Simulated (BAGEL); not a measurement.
# C2H8N2 (1,1-dimethylhydrazine), step by step

We compute a single-point energy (HF/def2-SVP), then a single-point energy (NEVPT2(2,2)/def2-SVP) of C2H8N2 (1,1-dimethylhydrazine). 

Program for the calculation: BAGEL 1.2.2.

2 further runs of the same task are left out: 2 set aside as unsound or not needed.

## (1) The molecule

The species is C2H8N2 (12 atoms), meant as a singlet with charge 0. As SMILES, `CN(C)N`. The shape is that of a PBE0-D4/def2-TZVP optimisation. This is one conformer, not always the lowest.

Bond lengths: C1–N2 1.445 Å, N2–C3 1.445 Å, N2–N4 1.451 Å, C1–H5 1.093 Å, C1–H6 1.103 Å, C1–H7 1.091 Å, C3–H8 1.091 Å, C3–H9 1.093 Å, C3–H10 1.102 Å, N4–H11 1.018 Å, N4–H12 1.018 Å. Some angles: C1–N2–C3 110.4°, C1–N2–N4 106.9°, C3–N2–N4 106.9°, N2–C1–H5 109.8°, N2–C1–H6 112.4°, N2–C1–H7 109.0°, N2–C3–H8 108.9°, N2–C3–H9 109.8°, N2–C3–H10 112.4°, N2–N4–H11 105.1°.

## (2) A single-point energy at HF/def2-SVP (density fitting with svp-jkfit) (run 1)

File job.json:

```json
{ "bagel" : [

{
  "title" : "molecule",
  "basis" : "svp",
  "df_basis" : "svp-jkfit",
  "geometry" : [
    { "atom" : "C", "xyz" : [ -1.03879757,  1.93897239, -1.11578690 ] },
    { "atom" : "N", "xyz" : [  0.48071231, -0.28933597, -0.69284730 ] },
    { "atom" : "C", "xyz" : [  1.78842169, -0.10988757,  1.69710823 ] },
    { "atom" : "N", "xyz" : [ -1.24999714, -2.40775675, -0.49644995 ] },
    { "atom" : "H", "xyz" : [ -2.00061147,  1.79565556, -2.93895687 ] },
    { "atom" : "H", "xyz" : [ -2.47653900,  2.21171656,  0.36717568 ] },
    { "atom" : "H", "xyz" : [  0.19579830,  3.58925131, -1.17945177 ] },
    { "atom" : "H", "xyz" : [  3.04350219,  1.52553811,  1.65243510 ] },
    { "atom" : "H", "xyz" : [  2.95013082, -1.79367135,  1.98803157 ] },
    { "atom" : "H", "xyz" : [  0.47808559,  0.07162062,  3.30660687 ] },
    { "atom" : "H", "xyz" : [ -2.04400337, -2.57080232, -2.24015694 ] },
    { "atom" : "H", "xyz" : [ -0.12683842, -3.96145177, -0.34767181 ] }
  ]
},
{ "title" : "hf" },
{ "title" : "print", "file" : "orbitals.molden", "orbitals" : true }

]}
```

Command:

```console
BAGEL_NUM_THREADS=1 BAGEL job.json > job.out
```

The log of the run:

```text
* using 1 threads per process

  ===============================================================
  ===============================================================

  *** Geometry ***

  { "atom" : "C", "xyz" : [     -1.038798,      1.938972,     -1.115787 ] },
  { "atom" : "N", "xyz" : [      0.480712,     -0.289336,     -0.692847 ] },
  { "atom" : "C", "xyz" : [      1.788422,     -0.109888,      1.697108 ] },
  { "atom" : "N", "xyz" : [     -1.249997,     -2.407757,     -0.496450 ] },
  { "atom" : "H", "xyz" : [     -2.000611,      1.795656,     -2.938957 ] },
  { "atom" : "H", "xyz" : [     -2.476539,      2.211717,      0.367176 ] },
  { "atom" : "H", "xyz" : [      0.195798,      3.589251,     -1.179452 ] },
  { "atom" : "H", "xyz" : [      3.043502,      1.525538,      1.652435 ] },
  { "atom" : "H", "xyz" : [      2.950131,     -1.793671,      1.988032 ] },
  { "atom" : "H", "xyz" : [      0.478086,      0.071621,      3.306607 ] },
  { "atom" : "H", "xyz" : [     -2.044003,     -2.570802,     -2.240157 ] },
  { "atom" : "H", "xyz" : [     -0.126838,     -3.961452,     -0.347672 ] },

  Number of auxiliary basis functions:      448

  Since a DF basis is specified, we compute 2- and 3-index integrals:
    o Being stored without compression. Storage requirement is 0.033 GB

  Number of basis functions:       96
  Number of electrons      :       34

    * METHOD: MOLECULE                             0.20

  *** RHF ***

  === Nuclear Repulsion ===
   139.6061887749

      * DIIS with orbital gradients will be used.

  === RHF iteration (svp) ===
      0       -188.93851398          0.01413553           0.05
      1       -189.06875041          0.00628923           0.05
      2       -189.09035296          0.00147688           0.05
      3       -189.09210156          0.00030585           0.05
      4       -189.09217754          0.00008847           0.05
      5       -189.09218780          0.00002520           0.05
      6       -189.09218915          0.00000887           0.05
      7       -189.09218926          0.00000305           0.05
      8       -189.09218928          0.00000088           0.05
      9       -189.09218928          0.00000025           0.05
     10       -189.09218928          0.00000008           0.05
     11       -189.09218928          0.00000004           0.05
     12       -189.09218928          0.00000001           0.05
    * SCF iteration converged.

    * Permanent dipole moment:
           (   -0.119987,     0.031721,     0.147539) a.u.

    * METHOD: HF                                   0.79

    * METHOD: PRINT                                0.02

  ===============================================================
```

Wall time 1.1 s (1 thread of Arm Neoverse V2, shared host); peak memory 0.15 GiB.

## (3) A single-point energy at NEVPT2(2,2)/def2-SVP (density fitting with svp-jkfit) (run 2)

File calc.json:

```json
{ "bagel" : [

{
  "title" : "molecule",
  "basis" : "svp",
  "df_basis" : "svp-jkfit",
  "angstrom" : "false",
  "geometry" : [
    { "atom" : "C", "xyz" : [    -1.03879757,     1.93897239,    -1.11578690 ] },
    { "atom" : "N", "xyz" : [     0.48071231,    -0.28933597,    -0.69284730 ] },
    { "atom" : "C", "xyz" : [     1.78842169,    -0.10988757,     1.69710823 ] },
    { "atom" : "N", "xyz" : [    -1.24999714,    -2.40775675,    -0.49644995 ] },
    { "atom" : "H", "xyz" : [    -2.00061147,     1.79565556,    -2.93895687 ] },
    { "atom" : "H", "xyz" : [    -2.47653900,     2.21171656,     0.36717568 ] },
    { "atom" : "H", "xyz" : [     0.19579830,     3.58925131,    -1.17945177 ] },
    { "atom" : "H", "xyz" : [     3.04350219,     1.52553811,     1.65243510 ] },
    { "atom" : "H", "xyz" : [     2.95013082,    -1.79367135,     1.98803157 ] },
    { "atom" : "H", "xyz" : [     0.47808559,     0.07162062,     3.30660687 ] },
    { "atom" : "H", "xyz" : [    -2.04400337,    -2.57080232,    -2.24015694 ] },
    { "atom" : "H", "xyz" : [    -0.12683842,    -3.96145177,    -0.34767181 ] }
  ]
},

{ "title" : "hf", "charge" : 0 },

{ "title" : "casscf", "nstate" : 1, "nact" : 2, "nclosed" : 16, "charge" : 0, "active" : [5, 28], "maxiter" : 200, "natocc" : "true" },

{
  "title" : "nevpt2",
  "nstate" : 1,
  "nact" : 2,
  "nclosed" : 16,
  "charge" : 0,
  "active" : [5, 28],
  "maxiter" : 200,
  "natocc" : "true",
  "ncore" : 4
},

{ "title" : "print", "file" : "orbitals.molden", "orbitals" : "true" }

]}
```

Command:

```console
BAGEL_NUM_THREADS=1 BAGEL calc.json > calc.out
```

The log of the run:

```text
* using 1 threads per process

  ===============================================================
  ===============================================================

  *** Geometry ***

  { "atom" : "C", "xyz" : [     -1.038798,      1.938972,     -1.115787 ] },
  { "atom" : "N", "xyz" : [      0.480712,     -0.289336,     -0.692847 ] },
  { "atom" : "C", "xyz" : [      1.788422,     -0.109888,      1.697108 ] },
[... 8 lines of this table left out ...]
  { "atom" : "H", "xyz" : [     -0.126838,     -3.961452,     -0.347672 ] },

  Number of auxiliary basis functions:      448

  Since a DF basis is specified, we compute 2- and 3-index integrals:
    o Being stored without compression. Storage requirement is 0.033 GB

  Number of basis functions:       96
  Number of electrons      :       34

    * METHOD: MOLECULE                             0.19

  *** RHF ***

[... 11 lines left out ...]
    * SCF iteration converged.
[... 1 line left out ...]
    * Permanent dipole moment:
[... 27 lines left out ...]
    * Second-order optimization converged. *

     guess   0:   closed 1.                   open ..

  === FCI iteration ===

      0  0      -189.09183864     1.02e-01      0.00
      1  0      -189.11587070     4.40e-04      0.00
      2  0 *    -189.11587144     1.12e-15      0.00

     * ci vector, state   0, <S^2> = 0.0000
       2.     0.9930817202
       .2    -0.1174252825

    * METHOD: CASSCF                               2.93

    * freezing 4 orbitals

  === DF-NEVPT2 calculation ===

    * 3-index integral transformation done
    * assembly done

      NEVPT2 correlation energy:   -0.6083733078      0.25

          (+0)     -0.4918090614
          (+0)'    -0.0440999922
          (+1)     -0.0127628260
          (+1)'    -0.0000000000
          (+2)     -0.0009372312
          (-1)     -0.0532292948
          (-1)'     0.0000000000
          (-2)     -0.0055349021

      NEVPT2 total energy:       -189.7242447442

    * METHOD: NEVPT2                               0.37

    * METHOD: PRINT                                0.02

  ===============================================================
```

It took 4.5 s on 1 thread of Arm Neoverse V2, shared host; peak memory 0.15 GiB.

## (4) Results

```
                                 quantity          value
         run 1, HF/def2-SVP: total energy  -189.09219 Eh
        run 1, HF/def2-SVP: dipole moment         0.49 D
          run 1, HF/def2-SVP: HOMO energy       -9.12 eV
          run 1, HF/def2-SVP: LUMO energy        4.69 eV
        run 1, HF/def2-SVP: HOMO–LUMO gap       13.81 eV
run 2, NEVPT2(2,2)/def2-SVP: total energy  -189.72424 Eh
```
